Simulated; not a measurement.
in.yaml

```yaml
crystal:
  periodic: [false, false, false]
  atoms:
    - {symbol: P, position_ang: [0.048024, -0.002845, 0.000000]}
    - {symbol: H, position_ang: [0.163974, -0.002845, -1.514668]}
    - {symbol: H, position_ang: [-0.943472, 1.174209, 0.000000]}
    - {symbol: H, position_ang: [-0.860233, -1.081083, 0.000000]}
    - {symbol: H, position_ang: [0.163974, -0.002845, 1.514668]}
basis:
  gaussian: {orbitals: "6-31++G**"}
magnetization: {spin_polarized: false, initial_magnetization: 1}
correlation: {method: ccsd_t, electrons: valence}
accuracy: high
output: {forces: true}
```

```sh
$ dft run in.yaml --threads 1 --pin off --events-out ev --progress --plain --max-ram 2393MiB
```

Output:

```
959 factors; integrals over basis functions are off by at most 4.1e-9 eV
mean field evaluation 1: about -9330.9624 eV, gradient 9.2e0 eV
mean field evaluation 2: about -9330.9848 eV, gradient 9.2e0 eV
mean field evaluation 4: about -9331.6497 eV, gradient 5.6e-1 eV
mean field evaluation 8: about -9331.6554 eV, gradient 2.2e-1 eV
mean field evaluation 16: about -9331.5473 eV, gradient 2.7e0 eV
mean field evaluation 32: about -9328.0414 eV, gradient 3.2e-1 eV
mean field evaluation 64: about -9328.0416 eV, gradient 4.5e-2 eV
mean field -9331.65643084 eV, -342.9320486093 hartree, gradient 2.7e-8 eV, S^2 0.750000; 0 other end points of the search recorded, 0 dependent functions left out
5 core orbitals not correlated: weight in the atoms' cores, before any rotation towards them, 1.000 or more for the frozen orbitals, at most 0.000 for the correlated occupied ones
reference -9331.65643084 eV, -342.9320486093 hartree; 5, 4 occupied and 37, 38 virtual orbitals, 959 factors
second order -3.75512567 eV of doubles, -0.09186409 eV of singles
cycle   1  -4.41566693 eV  change   -5.7e-1 eV  update   5.8e-2
cycle   2  -4.64221021 eV  change   -2.3e-1 eV  update   2.3e-2
cycle   3  -4.65500500 eV  change   -1.3e-2 eV  update   7.8e-3
cycle   4  -4.65400178 eV  change    1.0e-3 eV  update   3.7e-3
cycle   5  -4.65369845 eV  change    3.0e-4 eV  update   1.6e-3
cycle   6  -4.65393625 eV  change   -2.4e-4 eV  update   5.3e-4
cycle   7  -4.65400640 eV  change   -7.0e-5 eV  update   2.2e-4
cycle   8  -4.65398069 eV  change    2.6e-5 eV  update   8.4e-5
cycle   9  -4.65396294 eV  change    1.8e-5 eV  update   3.1e-5
cycle  10  -4.65396988 eV  change   -6.9e-6 eV  update   1.2e-5
cycle  11  -4.65397027 eV  change   -3.9e-7 eV  update   5.3e-6
cycle  12  -4.65397057 eV  change   -3.0e-7 eV  update   2.3e-6
cycle  13  -4.65396949 eV  change    1.1e-6 eV  update   8.0e-7
cycle  14  -4.65396944 eV  change    4.4e-8 eV  update   2.9e-7
cycle  15  -4.65396957 eV  change   -1.2e-7 eV  update   1.2e-7
cycle  16  -4.65396963 eV  change   -6.7e-8 eV  update   5.0e-8
cycle  17  -4.65396965 eV  change   -1.3e-8 eV  update   2.4e-8
cycle  18  -4.65396964 eV  change    4.8e-9 eV  update   1.5e-8
cycle  19  -4.65396961 eV  change    3.5e-8 eV  update   6.9e-8
cycle  20  -4.65396961 eV  change   -1.2e-9 eV  update   1.9e-8
cycle  21  -4.65396961 eV  change   -2.0e-9 eV  update   5.0e-9
cycle  22  -4.65396961 eV  change   -1.4e-9 eV  update   1.7e-9
cycle  23  -4.65396961 eV  change  -3.6e-10 eV  update  6.0e-10
perturbative correction -0.10911621 eV, -0.0040099467 hartree
the calculation of the forces begins
Total energy: -9336.41951666 eV, -343.1070887847 hartree
Atom 0 at     0.048024    -0.002845     0.000000 Å, force    -1.583167     1.512524    -0.000000 eV/Å
Atom 1 at     0.163974    -0.002845    -1.514668 Å, force     0.025099     0.036086     0.050744 eV/Å
Atom 2 at    -0.943472     1.174209     0.000000 Å, force     1.437640    -1.702486     0.000000 eV/Å
Atom 3 at    -0.860233    -1.081083     0.000000 Å, force     0.095329     0.117789    -0.000000 eV/Å
Atom 4 at     0.163974    -0.002845     1.514668 Å, force     0.025099     0.036086    -0.050744 eV/Å
Dipole moment:    -0.066463    -0.023079    -0.000000 e Å
```

Forces (eV/Å):
```
P   -1.583  1.513  0.000
H    0.025  0.036  0.051
H    1.438 -1.702  0.000
H    0.095  0.118  0.000
H    0.025  0.036 -0.051
```

Ran on 1 thread of Intel Xeon Platinum 8488C, shared host: 6 s wall, 0.27 GiB peak host memory.
